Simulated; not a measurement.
`CCOCF` + NH₃ → `CCOCN` + H–F  (substitution at a C–F bond)

Program: an electronic-structure code. Geometries: PBE0-D4/def2-TZVP. ΔE: electronic, gas phase. CCSD(T)/CBS is the MP2 limit (def2-TZVPP, def2-QZVPP) plus CCSD(T) − MP2 in def2-TZVPP, frozen cores. This one scheme is used for every species. Functionals use def2-TZVPP. Each species was taken in one conformer, which may not be the lowest.

`CCOCF`:

Cartesian coordinates in Å:
```
C 1.702 -0.162 -0.547
C 0.198 -0.194 -0.496
O -0.216 0.252 0.788
C -1.564 0.378 0.930
F -2.186 -0.858 0.967
H 2.125 -0.818 0.216
H 2.076 0.849 -0.377
H 2.052 -0.502 -1.524
H -0.178 -1.207 -0.672
H -0.236 0.465 -1.262
H -2.020 0.924 0.092
H -1.753 0.871 1.885
```

NH₃:

Cartesian coordinates in Å:
```
N -0.104 0.261 -0.020
H 0.906 0.264 0.047
H -0.455 -0.222 0.798
H -0.347 -0.303 -0.825
```

`CCOCN`:

```xyz
14

C     2.129    0.326   -0.384
C     0.759   -0.242   -0.655
O    -0.125    0.202    0.343
C    -1.441   -0.288    0.161
N    -2.325    0.166    1.174
H     2.838   -0.005   -1.146
H     2.494   -0.001    0.592
H     2.100    1.417   -0.389
H     0.795   -1.343   -0.666
H     0.400    0.076   -1.647
H    -1.817    0.039   -0.819
H    -1.422   -1.388    0.165
H    -2.374    1.177    1.182
H    -2.011   -0.136    2.088
```

H–F:

```xyz
2

F    -0.460   -0.008    0.016
H     0.460    0.008   -0.016
```

CCSD(T)/CBS gives -1.0 kcal/mol.

Task: Another level gave +1.8 kcal/mol. Which?
A. PBE0-D4/def2-TZVPP
B. r2SCAN/def2-TZVPP
C. MP2/def2-TZVPP
D. HF/def2-TZVPP

Result: B. r2SCAN 1.8, MP2/def2-TZVPP -1.9, PBE0-D4 -0.2, HF/def2-TZVPP 3.1 kcal/mol.

Largest T1 diagnostic among the species: 0.011.

From PBE to PBE0 (25 % exact exchange), in def2-TZVPP and without D4, ΔE moves by −0.8 kcal/mol. In def2-TZVPP, CCSD(T) changes the Hartree–Fock value by −3.4 kcal/mol (the triples alone add −0.2 kcal/mol) and MP2 changes it by −4.9 kcal/mol.

CCSD(T)/CBS has its own doubt, a few kJ/mol and more with outer-core shells, so smaller differences from it don't rank the levels.

Wall times of runs on species here (2 to 14 atoms): PBE0-D4/def2-TZVPP single point (4 runs), 0.15 to 3.2 s each on 2 to 4 threads; CCSD(T)/def2-QZVPP single point (2 runs), 0.75 to 10 s each on 2 threads; PBE0-D4/def2-TZVP vibrational analysis (3 runs), 1.2 s to 1.7 min each on 2 to 4 threads; PBE0-D4/def2-TZVP relaxation (4 runs), 0.76 to 19 s each on 2 to 4 threads; MP2/def2-QZVPP single point (2 runs), 17 to 33 s each on 4 threads; CCSD(T)/def2-TZVPP single point (4 runs), 0.25 s to 5 min each on 2 to 4 threads. They ran on various AMD EPYC and Arm Neoverse processors (where recorded). Some hosts were shared, and the program was a development build.
